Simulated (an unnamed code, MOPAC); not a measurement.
Process, species as SMILES: CC(=C)C -> [CH]=C(C)C + H atom (the C-H bond breaks)

Wanted: bond dissociation energy (enthalpy at 298 K), in kcal/mol. Terms: no spin-orbit coupling; open shells spin-unrestricted; 6-31G* and kin with 6d, 5d where marked; dispersion terms only where a functional's name holds one; non-relativistic. Ab initio and DFT rows: single points at B3LYP-D3(BJ) geometries (unnamed code), with unscaled harmonic terms from B3LYP/6-31G* at its own minima. Semi-empirical rows: MOPAC heats of formation at their own minima for 298 K.

```json
[
 {"species": "C=C(C)C", "coefficient": "-1", "E at B3LYP/6-31G* (unnamed code), Eh": "-157.22705", "E at wB97M-V/def2-TZVPD (unnamed code), Eh": "-157.18507", "H(298 K) - E, kcal/mol": "72.00", "heat of formation at PM3 (MOPAC), kcal/mol": "-3.37"},
 {"species": "[CH]=C(C)C", "coefficient": "+1", "E at B3LYP/6-31G* (unnamed code), Eh": "-156.53902", "E at wB97M-V/def2-TZVPD (unnamed code), Eh": "-156.50104", "H(298 K) - E, kcal/mol": "63.53", "heat of formation at PM3 (MOPAC), kcal/mol": "40.47"},
 {"species": "H atom", "coefficient": "+1", "E at B3LYP/6-31G* (unnamed code), Eh": "-0.50027", "E at wB97M-V/def2-TZVPD (unnamed code), Eh": "-0.49411", "H(298 K) - E, kcal/mol": "1.48", "heat of formation at PM3 (MOPAC), kcal/mol": "52.10"}
]
```

 1 Eh = 627.5095 kcal/mol.

Q: Work the quantity out at each level.

A: 
- B3LYP/6-31G*: the sum of coefficient times E is 0.18776 Eh, or 117.82 kcal/mol; the thermal terms add -6.99. Result: 110.8 kcal/mol.
- wB97M-V/def2-TZVPD: the sum of coefficient times E is 0.18992 Eh, or 119.18 kcal/mol; the thermal terms add -6.99. Result: 112.2 kcal/mol.
- PM3: the sum of coefficient times heat of formation is 95.94 kcal/mol; it needs no thermal term.
